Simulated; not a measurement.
Two isomers of C2H4F2N2: A = `FC1(F)NCN1`, B = `N/C(F)=N/CF`.

Calculated with an electronic-structure code (gas phase, PBE0-D4/def2-TZVP geometries, no zero-point term in ΔE). CCSD(T)/CBS adds triple-zeta CCSD(T) − MP2 to the extrapolated MP2 energy (def2 sets, frozen cores). DFT in def2-TZVPP. B3LYP here is the variant with VWN-RPA as its local correlation; programs differ in this. Each species was taken in one conformer, which may not be the lowest.

**Question.** Which isomer does CCSD(T)/CBS put lower? Give the gap. (Estimate.)

**Answer.** The program gave: B, by 10.5 kcal/mol.

**Question.** Give E(B) − E(A) in kcal/mol with r2SCAN-D4, PBE-D4, B3LYP, MP2/def2-TZVPP, BLYP-D4, HF/def2-TZVPP, ωB97M-V. (Best estimate.)

**Answer.** Computed: r2SCAN-D4 -13.4, PBE-D4 -12.8, B3LYP -16.4, MP2/def2-TZVPP -10.8, BLYP-D4 -18.4, HF/def2-TZVPP -13.3, ωB97M-V -9.8. None reverses the order clearly.

**Question.** Does the order hold for the free energy at 298.15 K (harmonic terms from PBE0-D4)? (Best estimate.)

**Answer.** Computed: Yes: G(B) − G(A) = -13.5 kcal/mol, for one conformer each. Modes under 60 cm⁻¹, often nearly free rotors, make the harmonic entropy too high.

Largest T1 diagnostic: 0.013.

Leaving LDA and LC-ωPBE aside and taking each functional with its dispersion term where it has one, the values, not all of them listed here, spread over 9.8 kcal/mol, from BLYP-D4 to PBE-QIDH. LDA lies +4.7 kcal/mol from PBE without D4. In def2-TZVPP, CCSD(T) changes the Hartree–Fock value by +3.0 kcal/mol (the triples alone add −0.4 kcal/mol) and MP2 changes it by +2.5 kcal/mol.

Wall times of runs on species here (10 atoms): BLYP-D4/def2-TZVPP single point (2 runs), 1.1 to 1.8 s each; PBE0-D4/def2-TZVPP single point (2 runs), 2.5 to 2.6 s each; wB97M-V/def2-TZVPP single point (2 runs), 9 to 10 s each; CCSD(T)/def2-TZVPP single point (2 runs), 3.4 to 3.5 min each. They ran on 4 threads of Arm Neoverse V1 or Arm Neoverse V2 (where recorded). Some hosts were shared, and the program was a development build.
